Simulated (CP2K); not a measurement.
# SF2 (sulfur difluoride): PM6

What is the vertical electron affinity of SF2 (sulfur difluoride) at PM6? 

The results are computed with CP2K 2026.2.

1 further run of the same task is left out (set aside as unsound or not needed).

## (1) Starting point

SF2: 3 atoms, total charge 0, spin state singlet. As SMILES, `FSF`. The coordinates come from a GFN2-xTB relaxation.

Bond lengths: F1–S2 1.632 Å, S2–F3 1.632 Å. Angles: F1–S2–F3 97.2°.

## (2) Energy and forces at PM6

File molecule.xyz:

```xyz
3

F      0.454740     1.131520     0.375070
S     -0.626960     0.131720    -0.328340
F      0.172220    -1.263230    -0.046730
```

File calc.inp:

```
&GLOBAL
   PROJECT calc
   RUN_TYPE ENERGY_FORCE
   PRINT_LEVEL MEDIUM
&END GLOBAL
&FORCE_EVAL
   METHOD QUICKSTEP
   &DFT
      CHARGE 0
      MULTIPLICITY 1
      &QS
         METHOD PM6
         EPS_DEFAULT 1.0E-10
         &SE
            &COULOMB
               CUTOFF [angstrom] 50
               RC_RANGE [angstrom] 0
            &END COULOMB
            &EXCHANGE
               CUTOFF [angstrom] 50
               RC_RANGE [angstrom] 0
            &END EXCHANGE
         &END SE
      &END QS
      &POISSON
         PERIODIC NONE
         POISSON_SOLVER ANALYTIC
      &END POISSON
      &SCF
         SCF_GUESS ATOMIC
         EPS_SCF 1.0E-06
         MAX_SCF 80
         ADDED_MOS 4
         &DIAGONALIZATION
            ALGORITHM STANDARD
         &END DIAGONALIZATION
         &MIXING
            METHOD DIRECT_P_MIXING
            ALPHA 0.4
         &END MIXING
      &END SCF
      &PRINT
         &MOMENTS
            PERIODIC F
            REFERENCE COM
            MAX_MOMENT 1
         &END MOMENTS
         &MO ON
            ENERGIES T
            OCCUPATION_NUMBERS T
            NDIGITS 6
            &EACH
               QS_SCF 0
            &END EACH
            ADD_LAST NUMERIC
         &END MO
         &HIRSHFELD OFF
         &END HIRSHFELD
      &END PRINT
   &END DFT
   &SUBSYS
      &CELL
         ABC [angstrom] 17.1 18.4 16.7
         PERIODIC NONE
      &END CELL
      &TOPOLOGY
         COORD_FILE_NAME molecule.xyz
         COORD_FILE_FORMAT XYZ
         &CENTER_COORDINATES
         &END CENTER_COORDINATES
      &END TOPOLOGY
   &END SUBSYS
   &PRINT
      &FORCES ON
      &END FORCES
   &END PRINT
&END FORCE_EVAL
```

Started as:

```
$ OMP_NUM_THREADS=1 cp2k.psmp -i calc.inp -o calc.out
```

The program printed:

```text
CP2K| version string:                                       CP2K version 2026.2
[...]
 GLOBAL| Method name                                                        CP2K
[...]
 GLOBAL| Run type                                                   ENERGY_FORCE
[...]
                             - Atoms:                                          3
[...]
                             - Spherical basis functions:                     17
[...]
 Number of electrons:                                                         20
[...]
     1 P_Mix/Diag. 0.40E+00    0.0     1.23173933       -39.0059294312 -3.90E+01
[...]
    23 DIIS/Diag.  0.30E-06    0.0     0.00000036       -41.0027589864 -4.01E-12
  *** SCF run converged in    23 steps ***
  Core-core repulsion energy [eV]:                            839.51642164787108
  Core Hamiltonian energy [eV]:                             -1843.61701701261632
  Two-electron integral energy [eV]:                         -223.28243718138089
  Electronic energy [eV]:                                   -1955.25823560330673
  Total energy [eV]:                                        -1115.74181395543565
  Atomic reference energy [eV]:                              1112.57585952172576
  Heat of formation [kcal/mol]:                               -73.00864943663898
[...]
 SE_DIPOLE| Moment [Debye]          1.37739251      -0.28918688       0.72136357
 SE_DIPOLE| Derivative [a.u.]       0.00000000       0.00000000       0.00000000
 ENERGY| Total FORCE_EVAL ( QS ) energy [hartree]            -41.002758986350464
 FORCES| Atomic forces [hartree/bohr]
 FORCES|   Atom     x               y               z               |f|
 FORCES|      1 -1.13137088E-02 -1.16602851E-02 -7.49135935E-03   1.78908558E-02
 FORCES|      2  1.93722346E-02 -4.03420802E-03  1.01492511E-02   2.22388310E-02
 FORCES|      3 -8.05852581E-03  1.56944931E-02 -2.65789176E-03   1.78415622E-02
 FORCES| Sum     2.22044605E-16  2.22044605E-16  5.55111512E-17
 FORCES| Total atomic force                                       3.18887286E-16
[...]
```

Run time: 0.24 s. Hardware: 1 thread of Arm Neoverse V2, shared host.

## (3) The doublet anion at the same level

molecule.xyz is that of step 2.

File job.inp:

```
&GLOBAL
  PROJECT_NAME job
  RUN_TYPE ENERGY_FORCE
  PRINT_LEVEL MEDIUM
&END GLOBAL
&FORCE_EVAL
  METHOD QUICKSTEP
  &DFT
    CHARGE -1
    MULTIPLICITY 2
    LSD T
    &QS
      METHOD PM6
      EPS_DEFAULT 1.0E-10
      &SE
        &COULOMB
          CUTOFF [angstrom] 50
          RC_RANGE [angstrom] 0
        &END COULOMB
        &EXCHANGE
          CUTOFF [angstrom] 50
          RC_RANGE [angstrom] 0
        &END EXCHANGE
      &END SE
    &END QS
    &POISSON
      PERIODIC NONE
      POISSON_SOLVER ANALYTIC
    &END POISSON
    &SCF
      SCF_GUESS ATOMIC
      EPS_SCF 1.0E-06
      MAX_SCF 150
      ADDED_MOS 8
      &DIAGONALIZATION
        ALGORITHM STANDARD
      &END DIAGONALIZATION
      &MIXING
        METHOD DIRECT_P_MIXING
        ALPHA 0.4
      &END MIXING
    &END SCF
    &PRINT
      &MOMENTS
        PERIODIC F
        REFERENCE COM
        MAX_MOMENT 1
      &END MOMENTS
      &MO ON
        ENERGIES T
        OCCUPATION_NUMBERS T
        NDIGITS 6
        &EACH
          QS_SCF 0
        &END EACH
        ADD_LAST NUMERIC
      &END MO
      &HIRSHFELD OFF
      &END HIRSHFELD
    &END PRINT
  &END DFT
  &SUBSYS
    &CELL
      ABC [angstrom] 17.1 18.4 16.7
      PERIODIC NONE
    &END CELL
    &TOPOLOGY
      COORD_FILE_NAME molecule.xyz
      COORD_FILE_FORMAT XYZ
      &CENTER_COORDINATES
      &END CENTER_COORDINATES
    &END TOPOLOGY
  &END SUBSYS
  &PRINT
    &FORCES ON
    &END FORCES
  &END PRINT
&END FORCE_EVAL
```

Started as:

```
$ OMP_NUM_THREADS=1 cp2k.psmp job.inp > job.out
```

The program printed:

```text
CP2K| version string:                                       CP2K version 2026.2
[...]
 GLOBAL| Method name                                                        CP2K
[...]
 GLOBAL| Run type                                                   ENERGY_FORCE
[...]
 *** WARNING in qs_environment.F:2191 :: More ADDED_MOs requested for beta ***
 *** spin than available.                                                  ***
 *** WARNING in qs_environment.F:2210 :: More added MOs requested than     ***
 *** available. The full set of unoccupied MOs will be used. Use           ***
 *** 'ADDED_MOS -1' to always use all available MOs and to get rid of this ***
[...]
                             - Atoms:                                          3
[...]
                             - Spherical basis functions:                     17
[...]
 Number of electrons:                                                         11
[...]
     1 P_Mix/Diag. 0.40E+00    0.0     0.62686824       -39.3001729178 -3.93E+01
[...]
    59 DIIS/Diag.  0.53E-05    0.0     0.00000026       -41.0504914354 -1.50E-10
  *** SCF run converged in    59 steps ***
  Core-core repulsion energy [eV]:                            839.51642164787108
  Core Hamiltonian energy [eV]:                             -1902.60239645268643
  Two-electron integral energy [eV]:                         -107.90941029004894
  Electronic energy [eV]:                                   -1956.55710159771093
  Total energy [eV]:                                        -1117.04067994983984
  Atomic reference energy [eV]:                              1112.57585952172576
  Heat of formation [kcal/mol]:                              -102.96121320096185
[...]
 SE_DIPOLE| Moment [Debye]         -0.05065613       0.01105784      -0.02648233
 SE_DIPOLE| Derivative [a.u.]       0.00000000       0.00000000       0.00000000
 ENERGY| Total FORCE_EVAL ( QS ) energy [hartree]            -41.050491435418081
 FORCES| Atomic forces [hartree/bohr]
 FORCES|   Atom     x               y               z               |f|
 FORCES|      1  1.50510916E-02  2.44821683E-02  1.09669914E-02   3.07601499E-02
 FORCES|      2 -2.37824443E-02  5.06821264E-03 -1.24468928E-02   2.73169650E-02
 FORCES|      3  8.73135277E-03 -2.95503809E-02  1.47990139E-03   3.08488515E-02
 FORCES| Sum    -6.66133815E-16  0.00000000E+00  1.66533454E-16
 FORCES| Total atomic force                                       6.86635020E-16
[...]
```

It took 0.32 s on 1 thread of Arm Neoverse V2, shared host.

## (4) What came out

Level: PM6.

| quantity | value |
| --- | --- |
| singlet SF2: total energy | -41.00276 Eh |
| singlet SF2: dipole moment | 1.58 D |
| singlet SF2: HOMO energy | -9.69 eV |
| singlet SF2: LUMO energy | -1.21 eV |
| singlet SF2: HOMO–LUMO gap | 8.48 eV |
| singlet SF2: heat of formation at this unrelaxed shape | -73.0 kcal/mol |
| singlet SF2: largest force on an atom | 1.144 eV/Å |
| doublet anion: total energy | -41.05049 Eh |
| doublet anion: HOMO energy (highest over α and β) | -1.89 eV |
| doublet anion: LUMO energy (lowest over α and β) | 6.74 eV |
| doublet anion: heat of formation at this unrelaxed shape | -103.0 kcal/mol |
| doublet anion: largest force on an atom | 1.586 eV/Å |
| vertical electron affinity (to the doublet anion) | 1.299 eV |

**Reading.** At fixed nuclei the extra electron is bound by 1.30 eV (125 kJ/mol). The largest force (singlet SF2) is 1.14 eV/Å: the shape isn't a stationary point for this species at this level. A minimal valence basis can't be trusted even for the sign of an electron affinity.
